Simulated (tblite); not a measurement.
# triplet C2H6Si at 3 levels

Aim: a comparison of 3 runs (GFN1-xTB, GFN2-xTB, IPEA1-xTB) of triplet C2H6Si. 

The results are computed with tblite 0.8.0.

13 further runs of the same task are left out: 13 set aside as unsound or not needed.

## 1. Starting point

C2H6Si has 9 atoms, charge 0, and is taken as a triplet. As SMILES of the parent species, `[H][Si]([H])([H])C=C`. The shape is that of a GFN2-xTB optimisation. That shape belongs to the parent species and isn't relaxed for this state.

Bond lengths: Si1–C2 1.884 Å, C2–C3 1.324 Å, C2–H4 1.084 Å, C3–H5 1.079 Å, C3–H6 1.081 Å, Si1–H7 1.465 Å, Si1–H8 1.464 Å, Si1–H9 1.465 Å. Some angles: Si1–C2–C3 124.3°, Si1–C2–H4 117.8°, C3–C2–H4 117.9°, C2–Si1–H7 109.8°, C2–Si1–H8 108.5°, C2–Si1–H9 109.8°, C2–C3–H5 121.6°, C2–C3–H6 122.8°, H7–Si1–H8 109.8°, H7–Si1–H9 109.2°.

## 2. Energy and forces at GFN1-xTB (run 1)

The input, xtb_job.py:

```python
"""GFN1-xTB energy and gradient with ASE"""
import json
import numpy as np
from ase import Atom, Atoms
from tblite.ase import TBLite
from ase.units import kcal, mol as mol_
from ase.units import Debye

system = Atoms([
    Atom("Si", (-0.176760, 0.316070, -1.261420)),
    Atom("C", (-0.191950, 0.308490, 0.622900)),
    Atom("C", (0.365850, -0.631300, 1.369960)),
    Atom("H", (-0.690650, 1.127900, 1.127610)),
    Atom("H", (0.875990, -1.474390, 0.930930)),
    Atom("H", (0.342230, -0.611560, 2.450050)),
    Atom("H", (1.205630, 0.321280, -1.746530)),
    Atom("H", (-0.869240, 1.519950, -1.725950)),
    Atom("H", (-0.861100, -0.876430, -1.767560)),
])
start = system.get_positions()

system.calc = TBLite(method="GFN1-xTB", multiplicity=3, accuracy=0.1, verbosity=0)
print(f"E: {system.get_potential_energy() / (kcal / mol_):.6f} kcal/mol")
print(f"Dipole: {np.linalg.norm(system.get_dipole_moment()) / Debye:.4f} D")
for a, q in zip(system, system.get_charges()):
    print(f"{a.symbol}{a.index + 1} {q:+.4f}")
print("Forces (eV/angstrom):")
for a, F in zip(system, system.get_forces()):
    print(f"{a.symbol:<2} {F[0]:11.6f} {F[1]:11.6f} {F[2]:11.6f}")
json.dump(dict(energy=system.get_potential_energy(), forces=system.get_forces().tolist(), dipole=system.get_dipole_moment().tolist(), charges=system.get_charges().tolist(),
               symbols=system.get_chemical_symbols(), start=start.tolist(), final=system.positions.tolist()), open("results.json", "w"))
```

Run with:

```console
$ python xtb_job.py
```

The log of the run:

```text
E: -5716.277658 kcal/mol
Dipole: 0.0662 D
Si1 +0.2448
C2 -0.0784
C3 -0.1849
H4 +0.0718
H5 +0.0532
H6 +0.0762
H7 -0.0580
H8 -0.0676
H9 -0.0572
Forces (eV/angstrom):
Si   -0.216565    0.385939    0.605684
C    -2.171222    3.691922   -3.028712
C     2.311489   -3.901077    2.358066
H    -0.249321    0.395156   -0.392280
H     0.170606   -0.310095    0.180081
H    -0.012354    0.047163    0.096436
H    -0.068187   -0.114700    0.000128
H     0.103960   -0.191421    0.180911
H     0.131594   -0.002888   -0.000315
```

Wall time 0.2 s (1 thread of Intel Xeon at 2.70GHz, shared host).

## 3. Energy and gradient at GFN2-xTB (run 2)

The input, xtb_job.py:

```python
"""GFN2-xTB energy and gradient"""
import json
import numpy as np
from tblite.interface import Calculator
from tblite.interface import symbols_to_numbers

geometry = """
Si    -0.176760     0.316070    -1.261420
C     -0.191950     0.308490     0.622900
C      0.365850    -0.631300     1.369960
H     -0.690650     1.127900     1.127610
H      0.875990    -1.474390     0.930930
H      0.342230    -0.611560     2.450050
H      1.205630     0.321280    -1.746530
H     -0.869240     1.519950    -1.725950
H     -0.861100    -0.876430    -1.767560
"""
lines = [l.split() for l in geometry.strip().splitlines()]
symbols = [l[0] for l in lines]
numbers = np.array(symbols_to_numbers(symbols))
positions = np.array([l[1:4] for l in lines], float) / 0.529177210903

tb = Calculator("GFN2-xTB", numbers, positions, charge=0, uhf=2)
tb.set("accuracy", 0.1)
tb.add("spin-polarization", 1.0)
sp = tb.singlepoint()

print(f"Energy: {sp.get('energy') * 27.211386:.8f} eV")
eps = np.atleast_2d(sp.get("orbital-energies")) * 27.211386
occ = np.atleast_2d(sp.get("orbital-occupations"))
filled = occ.sum(axis=0) if eps.shape[0] == 1 else occ[0]
homo = np.nonzero(filled > 0.5)[0].max()
print(f"HOMO {eps[0, homo]:.4f} eV")
if homo + 1 < eps.shape[1]:
    print(f"LUMO {eps[0, homo + 1]:.4f} eV, gap {eps[0, homo + 1] - eps[0, homo]:.4f} eV")
mu = sp.get("dipole") * 2.541746
print(f"dipole: {np.linalg.norm(mu):.4f} D, components " + " ".join(f"{c:.4f}" for c in mu))
q = sp.get("charges")
g = sp.get("gradient")
print("atom     charge      dE/dx        dE/dy        dE/dz   (Eh/bohr)")
for i, s in enumerate(symbols):
    print(f"{s:<2}{i + 1:<3} {q[i]:9.4f} {g[i, 0]:12.7f} {g[i, 1]:12.7f} {g[i, 2]:12.7f}")
print(f"gradient norm {np.linalg.norm(g):.6f} Eh/bohr")
out = {k: np.asarray(sp.get(k)).tolist() for k in ("energy", "gradient", "charges", "dipole", "orbital-energies", "orbital-occupations")}
out.update(symbols=symbols, positions=(positions * 0.529177210903).tolist())
json.dump(out, open("results.json", "w"))
```

Run with:

```console
$ python xtb_job.py
```

The log of the run:

```text
------------------------------------------------------------
  cycle        total energy    energy error   density error
------------------------------------------------------------
      1     -8.684707457684  -8.8306690E+00   1.9739523E-01
      2     -8.596368997406   8.8338460E-02   2.2328955E-01
      3     -8.848182550193  -2.5181355E-01   1.1134889E-01
      4     -8.856022698479  -7.8401483E-03   4.1641666E-02
      5     -8.851927976121   4.0947224E-03   8.3622484E-02
      6     -8.852646053034  -7.1807691E-04   8.0986957E-02
      7     -8.863704098700  -1.1058046E-02   2.1162423E-02
      8     -8.863666519061   3.7579639E-05   1.6659850E-02
      9     -8.863996641912  -3.3012285E-04   5.5215016E-03
     10     -8.864025293649  -2.8651737E-05   5.7041941E-03
     11     -8.864066851598  -4.1557949E-05   9.1395987E-04
     12     -8.864066251140   6.0045796E-07   1.0749067E-03
     13     -8.864067107367  -8.5622630E-07   2.9144736E-04
     14     -8.864067057170   5.0196908E-08   3.6330606E-04
     15     -8.864067162853  -1.0568334E-07   1.8984643E-04
     16     -8.864067207944  -4.5091157E-08   6.7629078E-05
     17     -8.864067213558  -5.6139147E-09   2.1205384E-05
     18     -8.864067214250  -6.9154460E-10   2.7022269E-06
     19     -8.864067214257  -6.7359451E-12   2.4118399E-07
------------------------------------------------------------

 total:                                   0.011 sec
Energy: -241.20355450 eV
HOMO -6.5395 eV
LUMO -4.6650 eV, gap 1.8745 eV
dipole: 0.1658 D, components 0.0564 -0.1359 -0.0764
atom     charge      dE/dx        dE/dy        dE/dz   (Eh/bohr)
Si1      0.4049    0.0050740   -0.0090788   -0.0175750
C 2     -0.1145    0.0541562   -0.0917282    0.0730543
C 3     -0.1232   -0.0546964    0.0923296   -0.0641612
H 4      0.0433    0.0009802   -0.0014651    0.0068972
H 5      0.0243   -0.0004049    0.0009883   -0.0023209
H 6      0.0498    0.0001645   -0.0006756    0.0008814
H 7     -0.0855   -0.0050166    0.0032664    0.0030894
H 8     -0.1147    0.0000159    0.0002551   -0.0031507
H 9     -0.0845   -0.0002729    0.0061084    0.0032854
gradient norm 0.181373 Eh/bohr
```

Run time: 0.25 s. Hardware: 1 thread of Intel Xeon at 2.70GHz, shared host.

## 4. Energy and gradient at IPEA1-xTB (run 3)

The input, job.py:

```python
import json
import numpy as np
from tblite.interface import Calculator

symbols = ["Si", "C", "C", "H", "H", "H", "H", "H", "H"]
numbers = np.array([14, 6, 6, 1, 1, 1, 1, 1, 1])
positions = np.array([
    [-0.176760, 0.316070, -1.261420],
    [-0.191950, 0.308490, 0.622900],
    [0.365850, -0.631300, 1.369960],
    [-0.690650, 1.127900, 1.127610],
    [0.875990, -1.474390, 0.930930],
    [0.342230, -0.611560, 2.450050],
    [1.205630, 0.321280, -1.746530],
    [-0.869240, 1.519950, -1.725950],
    [-0.861100, -0.876430, -1.767560],
]) / 0.52917721  # angstrom to bohr

calc = Calculator("IPEA1-xTB", numbers, positions, charge=0, uhf=2)
calc.set("accuracy", 0.1)
calc.add("spin-polarization", 1.0)
sp = calc.singlepoint()

print(f"E(total): {sp.get('energy') * 27.211386:.8f} eV")
eps = np.atleast_2d(sp.get("orbital-energies")) * 27.211386
occ = np.atleast_2d(sp.get("orbital-occupations"))
filled = occ.sum(axis=0) if eps.shape[0] == 1 else occ[0]
homo = np.nonzero(filled > 0.5)[0].max()
print("  MO   occupation   energy/eV")
for i in range(max(0, homo - 4), min(eps.shape[1], homo + 5)):
    print(f"{i + 1:4d} {filled[i]:10.4f} {eps[0, i]:12.4f}")
mu = sp.get("dipole") * 2.541746
print(f"|mu|: {np.linalg.norm(mu):.4f} D, components " + " ".join(f"{c:.4f}" for c in mu))
q = sp.get("charges")
g = sp.get("gradient")
print("atom     charge      dE/dx        dE/dy        dE/dz   (Eh/bohr)")
for i, s in enumerate(symbols):
    print(f"{s:<2}{i + 1:<3} {q[i]:9.4f} {g[i, 0]:12.7f} {g[i, 1]:12.7f} {g[i, 2]:12.7f}")
print(f"gradient norm {np.linalg.norm(g):.6f} Eh/bohr")
out = {k: np.asarray(sp.get(k)).tolist() for k in ("energy", "gradient", "charges", "dipole", "orbital-energies", "orbital-occupations")}
out.update(symbols=symbols, positions=(positions * 0.529177210903).tolist())
json.dump(out, open("results.json", "w"))
```

Run with:

```console
$ python job.py
```

The log of the run:

```text
------------------------------------------------------------
  cycle        total energy    energy error   density error
------------------------------------------------------------
      1     -9.817859110476  -1.0008904E+01   3.8074333E-01
      2     -9.794947537778   2.2911573E-02   2.1048348E-01
      3     -9.564353471029   2.3059407E-01   2.2705698E-01
      4     -9.821792438336  -2.5743897E-01   6.3933694E-02
      5     -9.850548071784  -2.8755633E-02   3.6624402E-02
      6     -9.850625513162  -7.7441379E-05   3.1340151E-02
      7     -9.853454284308  -2.8287711E-03   4.1126439E-03
      8     -9.853502612875  -4.8328567E-05   8.3578958E-04
      9     -9.853504000833  -1.3879581E-06   6.7616444E-04
     10     -9.853504214710  -2.1387738E-07   4.3454476E-04
     11     -9.853504597869  -3.8315899E-07   1.0216906E-04
     12     -9.853504627799  -2.9929634E-08   3.2891554E-05
     13     -9.853504630053  -2.2534632E-09   6.8369207E-06
     14     -9.853504630086  -3.3416825E-11   3.8748013E-06
     15     -9.853504630110  -2.3733904E-11   9.2169682E-07
------------------------------------------------------------

 total:                                   0.009 sec
E(total): -268.12751794 eV
  MO   occupation   energy/eV
   6     1.0000     -13.4290
   7     1.0000     -12.9608
   8     1.0000     -12.7438
   9     1.0000     -12.5733
  10     1.0000      -7.1997
  11     0.0000      -6.1019
  12     0.0000      -4.9151
  13     0.0000      -4.7243
  14     0.0000      -4.2199
|mu|: 1.1302 D, components 0.3162 -0.6166 0.8928
atom     charge      dE/dx        dE/dy        dE/dz   (Eh/bohr)
Si1      0.0755    0.0065361   -0.0116970   -0.0175476
C 2     -0.0380    0.0787676   -0.1342238    0.1458172
C 3     -0.0521   -0.0795217    0.1346779   -0.1098090
H 4      0.0619    0.0033252   -0.0047318   -0.0051470
H 5      0.0442   -0.0025445    0.0048462   -0.0014500
H 6      0.0425   -0.0013205    0.0014874   -0.0041116
H 7     -0.0386    0.0101731    0.0044389   -0.0015953
H 8     -0.0584   -0.0065736    0.0117053   -0.0043736
H 9     -0.0370   -0.0088417   -0.0065030   -0.0017832
gradient norm 0.288187 Eh/bohr
```

It took 0.2 s on 1 thread of Intel Xeon at 2.70GHz, shared host.

## 5. Overview of the runs

```tsv
run	level	spin polarization	energy (Eh)	dipole moment (D)	largest force (eV/Å)	wall time
1	GFN1-xTB	–	-9.109468	0.07	5.246	0.2 s
2	GFN2-xTB	1	-8.864067	0.17	6.642	0.25 s
3	IPEA1-xTB	1	-9.853505	1.13	10.967	0.2 s
```

## 6. Results

```
                                    quantity        value
                         run 3: total energy  -9.85350 Eh
                        run 3: dipole moment       1.13 D
run 3: HOMO energy (as the program lists it)     -7.20 eV
run 3: LUMO energy (as the program lists it)     -6.10 eV
             run 3: largest force on an atom  10.967 eV/Å
```

**Reading.** The dipole moment (its size) runs from 0.07 D (GFN1-xTB) to 1.13 D (IPEA1-xTB). Force-field and semi-empirical energies have zeros of their own, so their totals don't compare. All runs together took 0.65 s, the longest 0.25 s.
